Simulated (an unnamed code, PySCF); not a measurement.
Noncovalent pair: H2O (SMILES O) (first 3 atoms) with CH4O (SMILES CO); geometry from B3LYP-D3(BJ)/def2-TZVP.
(charge 0, multiplicity 1):
```json
[
 {"atom": "O", "x (Å)": "0.1449", "y (Å)": "-0.0084", "z (Å)": "-0.1527"},
 {"atom": "H", "x (Å)": "-0.3232", "y (Å)": "-0.7063", "z (Å)": "-0.6240"},
 {"atom": "H", "x (Å)": "-0.1457", "y (Å)": "0.8188", "z (Å)": "-0.5522"},
 {"atom": "C", "x (Å)": "0.6497", "y (Å)": "-0.2506", "z (Å)": "3.4385"},
 {"atom": "O", "x (Å)": "-0.5165", "y (Å)": "-0.0625", "z (Å)": "2.6603"},
 {"atom": "H", "x (Å)": "1.1517", "y (Å)": "-1.2001", "z (Å)": "3.2145"},
 {"atom": "H", "x (Å)": "0.3460", "y (Å)": "-0.2663", "z (Å)": "4.4856"},
 {"atom": "H", "x (Å)": "1.3752", "y (Å)": "0.5616", "z (Å)": "3.3056"},
 {"atom": "H", "x (Å)": "-0.2633", "y (Å)": "-0.0480", "z (Å)": "1.7247"}
]
```

Interaction energies are E(AB) − E(A) − E(B) at the monomers' geometry in the complex; basis-set methods are counterpoise corrected. Rows marked so take none.

Correlated levels freeze the cores. Rows in 6-31G* carry no dispersion term and start afresh at each structure (6-31G* with six Cartesian d functions).

Codes used: unnamed code (Gaussian orbitals); PySCF for 6-31G* rows, the dispersion terms.

```
level                          interaction energy (kcal/mol)
-----------------------------  -----------------------------
HF/6-31G*                                              -4.65
HF/aug-cc-pVTZ                                         -3.37
BP86/6-31G* (no counterpoise)                          -7.18
revPBE-D4/def2-TZVPPD                                  -4.58
r2SCAN/def2-TZVPPD                                     -5.18
PBE0-D3(BJ)/def2-TZVPPD                                -5.41
BHLYP-D4/def2-TZVPPD                                   -5.47
CAM-B3LYP/def2-TZVPPD                                  -5.12
SCS-MP2/aug-cc-pVQZ                               (withheld)
```

Q: What belongs in the gaps?

A: 
- SCS-MP2/aug-cc-pVQZ, interaction energy (kcal/mol): -4.44

The unnamed code is a first-principles code.
